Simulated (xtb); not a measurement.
C2H2Cl, charge -1, singlet, at the geometry of the source list; GFN2-xTB with ALPB(water) (xtb).

Starting point, a job that works:

xtb was given this input:
```
$ xtb mol.xyz --gfn 2 --chrg -1 --uhf 0 --alpb water --json

# file mol.xyz
5

C     -0.30653300    -0.14551000     0.00000000
C      0.99669000     0.12698100     0.00000000
Cl    -0.93808800    -1.75650600     0.00000000
H     -1.07763100     0.61543700     0.00000000
H      1.32556300     1.15959900     0.00000000
```

It converges to -10.01754 Eh.

Edit:
```diff
-$ xtb mol.xyz --gfn 2 --chrg -1 --uhf 0 --alpb water --json
+$ xtb mol.xyz --gfn 2 --alpb water --json
+# file .CHRG
+0
+
```

Problem. What does the program do after this edit?

Solution. A .CHRG file left from another job sets the charge, as no --chrg was typed, so the neutral radical, with one singly occupied orbital, is computed in place of the anion. The run ends without an error, but with the wrong result: -9.70685 Eh against -10.01754 Eh for the correct input (195.0 kcal/mol). Signs: gap 3.63 eV in place of 3.47 eV; gradient norm 0.071 Eh/bohr in place of 0.085 Eh/bohr.

Edit:
```diff
-$ xtb mol.xyz --gfn 2 --chrg -1 --uhf 0 --alpb water --json
+$ xtb mol.xyz --gfn 2 --chrg 0 --uhf 0 --alpb water --json
```

Problem. Predict the outcome of the edited job.

Solution. The charge was typed as 0, which leaves an odd number of electrons and so contradicts --uhf 0. xtb does not refuse this: it leaves one orbital singly occupied and ends without an error, with the energy of the neutral radical instead of the anion's. Sign: the highest occupied orbital has occupation 1 in place of 2.

Edit:
```diff
 # file mol.xyz
-5
+6
```

Problem. What happens when this is run?

Solution. The first line of the XYZ file counts one atom too many. The program stops before any SCF cycle: `-1- Error: Atom number missmatch in xyz file`.

Edit:
```diff
-$ xtb mol.xyz --gfn 2 --chrg -1 --uhf 0 --alpb water --json
+$ xtb mol.xyz --gfn 2 --chrg -1 --uhf 0 --alpb water --iterations 3 --json
```

Problem. What happens when this is run?

Solution. --iterations 3 is too few SCF cycles. The run doesn't converge: `-1- scf: Self consistent charge iterator did not converge`.
